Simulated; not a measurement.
Calculated with an electronic-structure code (gas phase, PBE0-D4/def2-TZVP geometries, no zero-point term in ΔE). CCSD(T)/CBS adds triple-zeta CCSD(T) − MP2 to the extrapolated MP2 energy (def2 sets, frozen cores). This one scheme is used for every species. Functionals use def2-TZVPP. Each species was taken in one conformer, which may not be the lowest.

`C#CCCCC` + H₂S → `C#CCCS` + ethane  (substitution at a C–C bond)

`C#CCCCC`:

Cartesian coordinates in Å:
```
C 2.845 -1.156 0.399
C 2.169 -0.176 0.246
C 1.331 1.000 0.076
C -0.143 0.742 0.390
C -0.794 -0.265 -0.542
C -2.252 -0.518 -0.204
H 3.450 -2.021 0.531
H 1.713 1.799 0.719
H 1.430 1.360 -0.955
H -0.678 1.697 0.331
H -0.232 0.396 1.425
H -0.233 -1.205 -0.500
H -0.710 0.094 -1.575
H -2.358 -0.911 0.811
H -2.839 0.404 -0.263
H -2.702 -1.241 -0.888
```

H₂S:

Z-matrix (Å, degrees):
```
S
H 1 1.341
H 1 1.341 2 92.3
```

`C#CCCS`:

Cartesian coordinates in Å:
```
C -0.109 2.279 0.120
C -0.243 1.169 -0.318
C -0.398 -0.188 -0.812
C -0.141 -1.240 0.264
S 1.564 -1.283 0.861
H 0.005 3.268 0.495
H 0.287 -0.350 -1.651
H -1.417 -0.313 -1.197
H -0.321 -2.234 -0.149
H -0.823 -1.100 1.104
H 1.597 -0.008 1.284
```

`CC`:

Z-matrix (Å, degrees):
```
C
C 1 1.519
H 1 1.093 2 111.4
H 1 1.093 2 111.4 3 120.0
H 1 1.093 2 111.4 3 -120.0
H 2 1.093 1 111.4 3 180.0
H 2 1.093 1 111.4 3 -60.0
H 2 1.093 1 111.4 3 60.0
```

Is it downhill or uphill in electronic energy at CCSD(T)/CBS, and by how much? (Best estimate.)

Computed: Uphill: ΔE = +0.12 eV.

What do these levels give: PBE-D4, revPBE-D4, r2SCAN-D4, PBE0-D4, r2SCANh-D4, CAM-B3LYP-D4, revPBE, LC-ωPBE, CCSD(T)/def2-SVP, HF/def2-QZVPP, MP2/def2-QZVPP, HF/CBS(def2)? (Best estimate.)

The program gave: PBE-D4 0.06, revPBE-D4 0.05, r2SCAN-D4 0.08, PBE0-D4 0.08, r2SCANh-D4 0.09, CAM-B3LYP-D4 0.11, revPBE 0.02, LC-ωPBE 0.10, CCSD(T)/def2-SVP 0.21, HF/def2-QZVPP 0.12, MP2/def2-QZVPP 0.10, HF/CBS(def2) 0.12 eV.

What do rigid-rotor, harmonic-oscillator terms from PBE0-D4/def2-TZVP frequencies (298.15 K, 1 bar) make of the CCSD(T)/CBS value? (Estimate.)

The calculation gave: ΔZPE = +0.07 eV, ΔH = +0.17 eV, ΔS = -2 J/(mol·K), ΔG = +0.17 eV.

Largest T1 diagnostic among the species: 0.011.

At CCSD(T), def2-SVP lies +0.09 eV from the extrapolated value and def2-TZVPP +0.02 eV. From BLYP to BHLYP (50 % exact exchange), in def2-TZVPP and without D4, ΔE moves by +0.07 eV. Leaving LDA and LC-ωPBE aside and taking each functional with its dispersion term where it has one, the values, not all of them listed here, spread over 0.07 eV, from BLYP-D4 to CAM-B3LYP-D4. LDA lies +0.07 eV from PBE without D4.

Wall-clock times of runs on species here (3 to 16 atoms): revPBE-D4/def2-TZVPP single point (4 runs), 0.15 to 2.3 s each on 2 to 4 threads, plus one NVIDIA H100 GPU for one of the runs; CAM-B3LYP-D4/def2-TZVPP single point (4 runs), 0.25 to 3.1 s each on 2 to 4 threads, plus one NVIDIA H100 GPU for one of the runs; LC-wPBE/def2-TZVPP single point (2 runs), 2.4 to 3 s each on 2 to 4 threads, plus one NVIDIA H100 GPU for one of the runs; CCSD(T)/def2-QZVPP single point (2 runs), 8 s to 4.8 min each on 2 threads. The processor was AMD EPYC 7R13 (where recorded). Some hosts and some GPUs were shared, so the times are rough. The program was a development build.
